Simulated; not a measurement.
The input, for the program:

```yaml
crystal:
  periodic: [false, false, false]
  atoms:
    - {symbol: Ge, position_ang: [0.000003, -0.311368, 2.468469]}
    - {symbol: B, position_ang: [-0.000013, -0.288606, 0.510326]}
    - {symbol: P, position_ang: [0.000004, -0.407523, -1.397882]}
    - {symbol: H, position_ang: [0.000006, 1.007498, -1.580913]}
basis:
  gaussian: {orbitals: 6-31G}
total_charge: 1
magnetization: {spin_polarized: false, initial_magnetization: 4}
correlation: {method: fic_mrcisd_q, electrons: outside_noble_gas, active_space: {window: {electrons: 2, orbitals: 1}}}
```

```sh
$ dft run in.yaml --threads 1 --pin off --events-out ev --progress --plain --max-ram 2393MiB
```

Q: How does this run end?

A: Stopped by an error. The input was made wrong on purpose (impossible active window), so the run isn't a sound calculation of what was asked.
```
548 factors; integrals over basis functions are off by at most 3.3e-4 eV
mean field evaluation 1: about -66410.2602 eV, gradient 1.0e1 eV
mean field evaluation 2: about -66410.2668 eV, gradient 1.0e1 eV
mean field evaluation 4: about -66411.2637 eV, gradient 3.2e0 eV
mean field evaluation 8: about -66411.6130 eV, gradient 3.9e-1 eV
mean field evaluation 16: about -66411.6259 eV, gradient 2.1e-6 eV
mean field -66411.62591502 eV, -2440.5822369601 hartree, gradient 2.1e-6 eV, S^2 6.000000; 2 other end points of the search recorded, 0 dependent functions left out
reference -66411.62591502 eV, -2440.5822369601 hartree; 28, 24 occupied and 25, 29 virtual orbitals, 548 factors
Error: 2 electrons in 1 orbitals form no window around the highest filled level of the reference
```

Cost: the run behind this (4 atoms in its input) lasted 1 s of wall time on one thread of Arm Neoverse V2. The host was shared with other jobs. The program was a development build.
